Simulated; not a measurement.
`C#CC(N)C=C` + H₂ → `C=CCN` + `C#C`  (hydrogenolysis of a C–C bond)

Gas-phase electronic energies from the program, PBE0-D4/def2-TZVP geometries. CCSD(T)/CBS is the MP2 limit (def2-TZVPP, def2-QZVPP) plus CCSD(T) − MP2 in def2-TZVPP, frozen cores. This one scheme is used for every species. Functionals use def2-TZVPP. B3LYP here is the variant with VWN-RPA as its local correlation; programs differ in this. Each species was taken in one conformer, which may not be the lowest.

`C#CC(N)C=C`:

```xyz
13

C     1.086    2.436   -0.307
C     0.643    1.323   -0.369
C     0.092   -0.028   -0.451
N     1.116   -0.944   -0.948
C    -0.359   -0.493    0.907
C    -1.610   -0.822    1.189
H     1.479    3.423   -0.246
H    -0.797    0.026   -1.099
H     0.698   -1.847   -1.137
H     1.515   -0.593   -1.810
H     0.428   -0.564    1.652
H    -1.897   -1.164    2.177
H    -2.395   -0.753    0.443
```

H₂:

Cartesian coordinates in Å:
```
H -0.120 0.196 0.294
H 0.120 -0.196 -0.294
```

`C=CCN`:

```xyz
11

C     0.996   -1.226   -0.984
C     0.753   -0.252   -0.121
C    -0.580    0.048    0.480
N    -0.962    1.434    0.230
H     1.992   -1.409   -1.371
H     0.204   -1.880   -1.335
H     1.574    0.387    0.204
H    -0.539   -0.204    1.553
H    -1.333   -0.606    0.030
H    -1.836    1.645    0.697
H    -0.268    2.062    0.618
```

`C#C`:

```xyz
4

C     0.462   -0.291    0.245
C    -0.462    0.291   -0.245
H     1.284   -0.809    0.681
H    -1.284    0.809   -0.681
```

```tsv
level	ΔE (kJ/mol)	difference from CCSD(T)/CBS
r2SCAN-D4	-30.6	4.6
B3LYP-D4	-33.6	1.6
ωB97X-V	-35.0	0.2
B2PLYP	-38.6	-3.4
PBE0	-37.4	-2.2
HF/def2-TZVPP	-56.1	-20.9
SCS-MP2/def2-TZVPP	-32.4	2.8
HF/def2-QZVPP	-56.3	-21.1
HF/CBS(def2)	-56.4	-21.2
CCSD/CBS(def2)	-40.5	-5.3
CCSD(T)/CBS	-35.2	0
```

Largest T1 diagnostic among the species: 0.013.

In def2-TZVPP, CCSD(T) changes the Hartree–Fock value by +20.9 kJ/mol (the triples alone add +5.4 kJ/mol) and MP2 changes it by +30.3 kJ/mol. The D4 term adds +10.6 kJ/mol with B3LYP and +6.0 kJ/mol with PBE0; it sums over pairs of atoms, weighted by their polarisabilities, and B3LYP, whose exchange is more repulsive, gets the larger term.

CCSD(T)/CBS has its own doubt, a few kJ/mol and more with outer-core shells, so smaller differences from it don't rank the levels.

Wall-clock times of runs on species here (2 to 13 atoms): PBE0-D4/def2-TZVPP single point (4 runs), 0.05 to 3.1 s each on 2 to 4 threads; r2SCAN-D4/def2-TZVPP single point (4 runs), 0.2 to 5.5 s each on 2 to 4 threads; wB97X-V/def2-TZVPP single point (4 runs), 0.15 to 8.5 s each on 2 to 4 threads; PBE0-D4/def2-TZVP vibrational analysis (3 runs), 0.15 to 86 s each on 2 threads; PBE0-D4/def2-TZVP relaxation (4 runs), 0.15 to 41 s each on 2 to 4 threads; CCSD(T)/def2-TZVPP single point (4 runs), 0.1 s to 4.4 min each on 2 to 4 threads. The processor was Arm Neoverse V1 (where recorded). Some hosts were shared, and the program was a development build.
